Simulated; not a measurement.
Molecule: dichloro(diethyl)silane, C₄H₁₀Cl₂Si, net charge 0, singlet state. 
Coordinates optimised at B3LYP-D3(BJ)/def2-TZVP:
SMILES: CC[Si](Cl)(Cl)CC
```xyz
17

C     -1.9974    -1.6848     0.8674
C     -1.3067    -1.1572    -0.3964
Si    -0.0035     0.1301    -0.0575
Cl    -0.9120     1.8010     0.7642
Cl     0.8460     0.6858    -1.8636
C      1.3487    -0.4266     1.0967
C      2.0868    -1.6848     0.6223
H     -1.2850    -2.1579     1.5463
H     -2.7554    -2.4291     0.6180
H     -2.4899    -0.8795     1.4145
H     -0.8242    -1.9735    -0.9428
H     -2.0369    -0.7215    -1.0831
H      2.0453     0.4062     1.2225
H      0.8923    -0.5927     2.0774
H      2.5537    -1.5262    -0.3508
H      1.4095    -2.5361     0.5291
H      2.8720    -1.9670     1.3256
```


Property: enthalpy of formation at 298 K (from the atomisation energy, B3LYP-D3(BJ)/def2-TZVP harmonic zero-point and thermal terms from the program, and the atoms' enthalpies of formation in the G2/97 table, which holds older values for B and Si; no spin-orbit terms, and no core term in the frozen-core levels), in kcal/mol. Cores are frozen in the correlated levels unless marked. Open shells are spin-unrestricted. Spin-orbit coupling is left out. Non-relativistic unless marked X2C. The coupled-cluster limit lacks core correlation, which all-electron functionals hold. CBS(X,Y): correlation extrapolated as X^-3; Hartree-Fock from the larger set. The bracket is a focal-point correction in the basis named.

```json
[
 {"level": "HF/6-31G*", "program": "unnamed code", "enthalpy of formation at 298 K (kcal/mol)": "262.5", "minus last row": "381.4"},
 {"level": "HF/cc-pV(T+d)Z", "program": "unnamed code", "enthalpy of formation at 298 K (kcal/mol)": "253.2", "minus last row": "372.1"},
 {"level": "SVWN5/def2-TZVPD", "program": "unnamed code", "enthalpy of formation at 298 K (kcal/mol)": "-313.2", "minus last row": "-194.3"},
 {"level": "PBE0/STO-3G", "program": "unnamed code", "enthalpy of formation at 298 K (kcal/mol)": "-443.7", "minus last row": "-324.8"},
 {"level": "CCSD/aug-cc-pV(T+d)Z", "program": "unnamed code", "enthalpy of formation at 298 K (kcal/mol)": "-68.2", "minus last row": "50.7"},
 {"level": "X2C-CCSD(T)/cc-pVTZ-DK", "program": "unnamed code", "enthalpy of formation at 298 K (kcal/mol)": "-74.9", "minus last row": "44.0"},
 {"level": "RI-MP2/CBS(aug-cc-pV(T+d)Z,aug-cc-pV(Q+d)Z)+[CCSD(T)-MP2]/aug-cc-pV(T+d)Z", "program": "unnamed code", "enthalpy of formation at 298 K (kcal/mol)": "-118.9", "minus last row": "0.0"}
]
```
